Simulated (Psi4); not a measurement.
**SiNH4O (SMILES N[SiH]O) at UM06-2X/6-311+G(d,p)**

What is the vertical ionisation energy of SiNH4O at UM06-2X/6-311+G**? 

The calculation is run with Psi4 1.11.

3 further runs of the same task are left out: 2 that didn't finish, 1 set aside as unsound or not needed. Runs told in other sessions of the task aren't counted.

## 1. The system as given

SiNH4O has 7 atoms, charge 0, and is taken as a doublet. SMILES: `N[SiH]O`. The shape is that of a PBE0-D4/def2-TZVP optimisation. This is one conformer, not always the lowest.

Bond lengths: N1–Si2 1.723 Å, Si2–O3 1.649 Å, N1–H4 1.008 Å, N1–H5 1.009 Å, Si2–H6 1.500 Å, O3–H7 0.961 Å. Angles: N1–Si2–O3 109.4°, N1–Si2–H6 104.3°, O3–Si2–H6 112.7°, Si2–N1–H4 120.5°, Si2–N1–H5 118.7°, Si2–O3–H7 115.8°, H4–N1–H5 110.8°.

## 2. The energy at UM06-2X/6-311+G(d,p)

Contents of input.inp:

```
memory 2200 mb

molecule system {
  0 2
  N     -0.694900     0.548300    -0.575200
  Si     0.293100     0.159000     0.781300
  O      1.622900    -0.672400     0.270300
  H     -0.355900     1.168100    -1.294800
  H     -1.685800     0.673200    -0.432900
  H     -0.599100    -0.661900     1.664700
  H      1.480900    -1.282400    -0.459000
  units angstrom
  symmetry c1
  no_reorient
  no_com
}

set {
  basis 6-311+G**
  reference uks
  puream true
  e_convergence 1e-09
  d_convergence 1e-08
  scf_type pk
  dft_radial_points 99
  dft_spherical_points 590
  maxiter 100
}

energy('m06-2x')
print_variables()
```

The run is started by

```console
$ psi4 -n 1 input.inp input.out
```

input.out:

```text
[...]
  Running in c1 symmetry.
[...]
  Nuclear repulsion =  111.033668793337768
[...]
  Multiplicity = 2
[...]
  Nalpha       = 17
  Nbeta        = 16
[...]
    Number of basis functions: 98
[...]
   @UKS iter   1:  -421.57108824388973   -3.46562e-01   9.09309e-03 DIIS/ADIIS
[...]
   @UKS iter  12:  -421.86831613074975   -1.94973e-11   8.99586e-09 DIIS
[...]
   @S^2 Observed:                7.526864802E-01
[...]
    Orbital Energies [Eh]
    ---------------------
    Alpha Occupied:
       1A    -67.024619     2A    -19.620400     3A    -14.736972
       4A     -5.569572     5A     -3.884722     6A     -3.880558
       7A     -3.879354     8A     -1.126979     9A     -0.965549
      10A     -0.640664    11A     -0.577441    12A     -0.559164
      13A     -0.462127    14A     -0.444467    15A     -0.402018
      16A     -0.369255    17A     -0.238473
    Alpha Virtual:
      18A      0.006646    19A      0.018526    20A      0.033580
      21A      0.047198    22A      0.095041    23A      0.097845
      24A      0.110599    25A      0.128171    26A      0.151565
[...]
  @UKS Final Energy:  -421.86831613074975
   => Energetics <=
    Nuclear Repulsion Energy =            111.0336687933377675
    One-Electron Energy =                -802.5574394426033678
    Two-Electron Energy =                 287.7710882629467619
    DFT Exchange-Correlation Energy =     -18.1156337444309798
    Empirical Dispersion Energy =           0.0000000000000000
    VV10 Nonlocal Energy =                  0.0000000000000000
    Total Energy =                       -421.8683161307497471
  UHF NO Occupations:
  HONO-2 :   15  A 1.9998246
  HONO-1 :   16  A 1.9990584
[...]
 Multipole Moments:
 ------------------------------------------------------------------------------------
     Multipole            Electronic (a.u.)      Nuclear  (a.u.)        Total (a.u.)
 ------------------------------------------------------------------------------------
 L = 1.  Multiply by 2.5417464519 to convert [e a0] to [Debye]
 Dipole X            :        -21.5930368           20.9049063           -0.6881305
 Dipole Y            :         -0.8954938            1.0996316            0.2041379
 Dipole Z            :        -16.7204050           16.1613158           -0.5590892
 Magnitude           :                                                    0.9098223
[...]
```

Run time: 32 s. Hardware: 1 thread of Intel Xeon 6975P-C (Granite Rapids), shared host; peak memory 1.1 GiB.

## 3. The singlet cation: energy and gradient at M06-2X/6-311+G(d,p)

Contents of input.dat:

```
memory 2200 MB

molecule molecule1 {
  1 1
  N
  Si 1 R2
  O 2 R3 1 A3
  H 1 R4 2 A4 3 D4
  H 1 R5 4 A5 2 D5
  H 2 R6 3 A6 1 D6
  H 3 R7 2 A7 6 D7

  R2 = 1.722728
  R3 = 1.649459
  A3 = 109.41018
  R4 = 1.008413
  A4 = 120.53013
  D4 = -64.39333
  R5 = 1.008827
  A5 = 110.77865
  D5 = 145.09283
  R6 = 1.500098
  A6 = 112.71261
  D6 = 115.50188
  R7 = 0.961323
  A7 = 115.83471
  D7 = 79.12854
  symmetry c1
}

set basis 6-311+G**
set puream true
set e_convergence 1e-09
set d_convergence 1e-08
set scf_type pk
set dft_radial_points 99
set dft_spherical_points 590

E = gradient("m06-2x")
```

The run is started by

```console
$ psi4 input.dat output.dat -n 1
```

output.dat:

```text
[...]
  Running in c1 symmetry.
[...]
  Nuclear repulsion =  111.033663723902166
[...]
  Multiplicity = 1
[...]
  Nalpha       = 16
  Nbeta        = 16
[...]
    Number of basis functions: 98
[...]
   @RKS iter   1:  -421.30101202874494   -7.64887e-02   8.59281e-03 DIIS/ADIIS
[...]
   @RKS iter  12:  -421.57722130433888   -7.27596e-12   4.51813e-09 DIIS
[...]
    Orbital Energies [Eh]
    ---------------------
    Doubly Occupied:
       1A    -67.330477     2A    -19.857442     3A    -14.999508
       4A     -5.872249     5A     -4.186294     6A     -4.182005
       7A     -4.181162     8A     -1.357662     9A     -1.209304
      10A     -0.877473    11A     -0.816175    12A     -0.797241
      13A     -0.703167    14A     -0.673495    15A     -0.634159
      16A     -0.597515
[...]
  @RKS Final Energy:  -421.57722130433888
   => Energetics <=
    Nuclear Repulsion Energy =            111.0336637239021655
    One-Electron Energy =                -793.9725777349453892
    Two-Electron Energy =                 279.3211698394241012
    DFT Exchange-Correlation Energy =     -17.9594771327197371
    Empirical Dispersion Energy =           0.0000000000000000
    VV10 Nonlocal Energy =                  0.0000000000000000
    Total Energy =                       -421.5772213043388774
[...]
 Multipole Moments:
 ------------------------------------------------------------------------------------
     Multipole            Electronic (a.u.)      Nuclear  (a.u.)        Total (a.u.)
 ------------------------------------------------------------------------------------
 L = 1.  Multiply by 2.5417464519 to convert [e a0] to [Debye]
 Dipole X            :          1.2918471           -1.2071784            0.0846687
 Dipole Y            :          0.4223850            0.6099995            1.0323845
 Dipole Z            :          1.9257252           -2.5995815           -0.6738563
 Magnitude           :                                                    1.2357463
[...]
  -Total Gradient:
     Atom            X                  Y                   Z
    ------   -----------------  -----------------  -----------------
       1       -0.020393904770    -0.010168096210    -0.043280235195
       2        0.059817563868     0.054371239462     0.044477988472
       3       -0.016445430017    -0.044440305992    -0.005899433096
       4       -0.001640051678     0.009343279881     0.009569287321
       5        0.000829354497    -0.009124432877     0.004281362081
       6       -0.020070563474    -0.007649662891    -0.013445623570
       7       -0.002108240257     0.007720713063     0.004168144734
[...]
```

Wall time 26 s (1 thread of Intel Xeon 6975P-C (Granite Rapids), shared host); peak memory 1.1 GiB.

## 4. What came out

Level: UM06-2X/6-311+G**.

| quantity | value |
| --- | --- |
| doublet SiNH4O: total energy | -421.86832 Eh |
| doublet SiNH4O: dipole moment | 2.31 D |
| doublet SiNH4O: HOMO energy (highest over α and β) | -6.49 eV |
| doublet SiNH4O: LUMO energy (lowest over α and β) | -1.60 eV |
| doublet SiNH4O: ⟨S²⟩ | 0.753 |
| singlet cation: total energy | -421.57722 Eh |
| singlet cation: HOMO energy | -16.26 eV |
| singlet cation: LUMO energy | -9.21 eV |
| singlet cation: HOMO–LUMO gap | 7.05 eV |
| singlet cation: largest force on an atom | 4.744 eV/Å |
| vertical ionisation energy (to the singlet cation) | 7.921 eV |

What this shows: The vertical ionisation energy comes to 7.92 eV (764 kJ/mol).
